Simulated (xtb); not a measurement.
# C4H10S+ (SMILES CC[S+]CC) at GFN2-xTB

Aim: the vertical doublet–quartet gap of C4H10S+ at GFN2-xTB, from 2 runs. 

The results are computed with xtb 6.7.1.

4 further runs of the same task are left out: 4 set aside as unsound or not needed.

### Step 1. The system as given

C4H10S+: 15 atoms, total charge +1, spin state doublet. As SMILES, `CC[S+]CC`. The shape is that of a GFN2-xTB optimisation. This is one conformer, not always the lowest.

Bond lengths: C1–C2 1.531 Å, C2–S3 1.799 Å, S3–C4 1.799 Å, C4–C5 1.531 Å, C1–H6 1.087 Å, C1–H7 1.088 Å, C1–H8 1.087 Å, C2–H9 1.090 Å, C2–H10 1.090 Å, C4–H11 1.090 Å, C4–H12 1.089 Å, C5–H13 1.087 Å, C5–H14 1.088 Å, C5–H15 1.087 Å. Some angles: C1–C2–S3 109.9°, C2–S3–C4 102.5°, S3–C4–C5 109.8°, C1–C2–H9 109.8°, C1–C2–H10 110.8°, S3–C2–H9 106.6°, S3–C2–H10 109.3°, C2–C1–H6 111.3°, C2–C1–H7 108.1°, C2–C1–H8 111.6°.

### Step 2. Energy and gradient at GFN2-xTB

The input, mol.xyz:

```xyz
15

C     -0.77566000    -0.14161000     2.16079000
C      0.33891000     0.45614000     1.29870000
S      1.02527000    -0.81090000     0.22122000
C     -0.03112000    -0.69955000    -1.23110000
C      0.54195000     0.32606000    -2.21213000
H     -0.40726000    -0.96534000     2.76651000
H     -1.13983000     0.63532000     2.83018000
H     -1.60749000    -0.49165000     1.55459000
H      1.15430000     0.79978000     1.93565000
H     -0.03885000     1.27929000     0.69285000
H     -0.03504000    -1.68793000    -1.69098000
H     -1.03904000    -0.42190000    -0.92456000
H      1.54797000     0.05614000    -2.52271000
H     -0.09319000     0.34130000    -3.09568000
H      0.55908000     1.32486000    -1.78332000
```

Run with:

```bash
$ xtb -c 1 --uhf 1 --gfn 2 --grad -- mol.xyz > mol.out
```

The program printed:

```text
* xtb version 6.7.1
[...]
          :  # basis functions                  36          :
[...]
          :  # electrons                        31          :
[...]
          :  Hamiltonian                  GFN2-xTB          :
[...]
          :  net charge                          1          :
          :  unpaired electrons                  1          :
[...]
   *** convergence criteria satisfied after 10 iterations ***
[...]
         ::                     SUMMARY                     ::
         :::::::::::::::::::::::::::::::::::::::::::::::::::::
         :: total energy             -16.425721974957 Eh    ::
         :: gradient norm              0.000367873270 Eh/a0 ::
         :: HOMO-LUMO gap              5.376308779960 eV    ::
         ::.................................................::
         :: SCC energy               -16.639907367395 Eh    ::
         :: -> isotropic ES            0.091621224548 Eh    ::
         :: -> anisotropic ES         -0.006938956187 Eh    ::
         :: -> anisotropic XC          0.012066727238 Eh    ::
         :: -> dispersion             -0.007518358354 Eh    ::
         :: repulsion energy           0.214185392438 Eh    ::
         :: add. restraining           0.000000000000 Eh    ::
         :: total charge               1.000000000000 e     ::
         :::::::::::::::::::::::::::::::::::::::::::::::::::::
[...]
        16        1.0000           -0.5908001             -16.0765 (HOMO)
        17                         -0.3932244             -10.7002 (LUMO)
[...]
     #   Z          covCN         q      C6AA      α(0)
     1   6          3.796    -0.123    22.851     6.807
     2   6          3.794    -0.065    21.755     6.642
     3  16          2.037     0.378   126.591    18.937
     4   6          3.794    -0.065    21.755     6.642
     5   6          3.797    -0.123    22.851     6.807
     6   1          0.925     0.085     1.924     2.169
     7   1          0.925     0.110     1.693     2.035
     8   1          0.925     0.077     2.014     2.219
     9   1          0.925     0.116     1.646     2.006
    10   1          0.925     0.110     1.696     2.036
    11   1          0.925     0.116     1.645     2.006
    12   1          0.925     0.110     1.696     2.037
    13   1          0.925     0.086     1.923     2.169
    14   1          0.925     0.110     1.693     2.034
[...]
     #   Z sym  total        # sym  WBO       # sym  WBO       # sym  WBO
 ---------------------------------------------------------------------------
     1   6      3.964 --     6      0.981     8      0.980     2      0.964
                             7      0.950
     2   6      3.950 --     3      1.049     1      0.964     9      0.952
                            10      0.951
     3  16      2.380 --     2      1.049     4      1.049
     4   6      3.950 --     3      1.049     5      0.964    11      0.952
                            12      0.951
     5   6      3.964 --    13      0.981    15      0.981     4      0.964
                            14      0.950
     6   1      0.993 --     1      0.981
     7   1      0.986 --     1      0.950
     8   1      0.994 --     1      0.980
     9   1      0.986 --     2      0.952
[...]
molecular dipole:
                 x           y           z       tot (Debye)
 q only:        0.545      -0.431       0.117
   full:        0.443      -0.350       0.095       1.454
molecular quadrupole (traceless):
[...]
          | TOTAL ENERGY              -16.425721974957 Eh   |
          | GRADIENT NORM               0.000367873270 Eh/α |
          | HOMO-LUMO GAP               5.376308779960 eV   |
           -------------------------------------------------
[...]
```

Standard error:

```text
normal termination of xtb
```

Wall time 0.034 s (1 thread of Arm Neoverse N1, shared host).

### Step 3. The quartet at the same level

The input, geom.xyz:

```xyz
15

C     -0.77566    -0.14161     2.16079
C      0.33891     0.45614     1.29870
S      1.02527    -0.81090     0.22122
C     -0.03112    -0.69955    -1.23110
C      0.54195     0.32606    -2.21213
H     -0.40726    -0.96534     2.76651
H     -1.13983     0.63532     2.83018
H     -1.60749    -0.49165     1.55459
H      1.15430     0.79978     1.93565
H     -0.03885     1.27929     0.69285
H     -0.03504    -1.68793    -1.69098
H     -1.03904    -0.42190    -0.92456
H      1.54797     0.05614    -2.52271
H     -0.09319     0.34130    -3.09568
H      0.55908     1.32486    -1.78332
```

Run with:

```bash
$ xtb --chrg 1 -u 3 --grad -P 1 -- geom.xyz | tee geom.out
```

The program printed, cut to the lines that bear on the results:

```text
* xtb version 6.7.1
[...]
          :  # basis functions                  36          :
[...]
          :  # electrons                        31          :
[...]
          :  Hamiltonian                  GFN2-xTB          :
[...]
          :  net charge                          1          :
          :  unpaired electrons                  3          :
[...]
   *** convergence criteria satisfied after 12 iterations ***
[...]
         ::                     SUMMARY                     ::
         :::::::::::::::::::::::::::::::::::::::::::::::::::::
         :: total energy             -16.188293201404 Eh    ::
         :: gradient norm              0.131647986506 Eh/a0 ::
         :: HOMO-LUMO gap              0.690182450904 eV    ::
         ::.................................................::
         :: SCC energy               -16.402478593842 Eh    ::
         :: -> isotropic ES            0.087240902536 Eh    ::
         :: -> anisotropic ES         -0.008674408038 Eh    ::
         :: -> anisotropic XC          0.014085657949 Eh    ::
         :: -> dispersion             -0.007365640618 Eh    ::
         :: repulsion energy           0.214185392438 Eh    ::
         :: add. restraining           0.000000000000 Eh    ::
         :: total charge               1.000000000000 e     ::
         :::::::::::::::::::::::::::::::::::::::::::::::::::::
[...]
        17        1.0000           -0.3711891             -10.1006 (HOMO)
        18        0.0000           -0.3458254              -9.4104 (LUMO)
[...]
molecular dipole:
                 x           y           z       tot (Debye)
 q only:        0.183      -0.145       0.039
   full:       -0.324       0.257      -0.070       1.066
molecular quadrupole (traceless):
[...]
          | TOTAL ENERGY              -16.188293201404 Eh   |
          | GRADIENT NORM               0.131647986506 Eh/α |
          | HOMO-LUMO GAP               0.690182450904 eV   |
           -------------------------------------------------
[...]
```

Standard error:

```text
normal termination of xtb
```

Wall time 0.034 s (1 thread of Arm Neoverse N1, shared host).

### Step 4. What came out

Level: GFN2-xTB.

| quantity | value |
| --- | --- |
| doublet: total energy | -16.42572 Eh |
| doublet: HOMO energy (partly filled) | -16.08 eV |
| doublet: LUMO energy | -10.70 eV |
| doublet: dispersion energy | -19.74 kJ/mol |
| doublet: largest force on an atom | 0.013 eV/Å |
| doublet: mean polarisability (D4 model) | 66.8 bohr³ |
| quartet: total energy | -16.18829 Eh |
| quartet: HOMO energy (partly filled) | -10.10 eV |
| quartet: LUMO energy | -9.41 eV |
| quartet: dispersion energy | -19.34 kJ/mol |
| quartet: largest force on an atom | 5.256 eV/Å |
| quartet: mean polarisability (D4 model) | 66.3 bohr³ |
| vertical energy of the quartet above the doublet | 6.461 eV |

**Reading.** The method runs without spin polarisation, so open shells lack the exchange term that lowers high spin: such gaps come out too high and can have the wrong sign. At this shape the quartet lies 6.46 eV (149 kcal/mol) above the doublet. Mulliken charges (doublet) run from -0.12 on C5 to +0.38 on S3. Mulliken charges (quartet) run from -0.11 on C5 to +0.18 on S3.
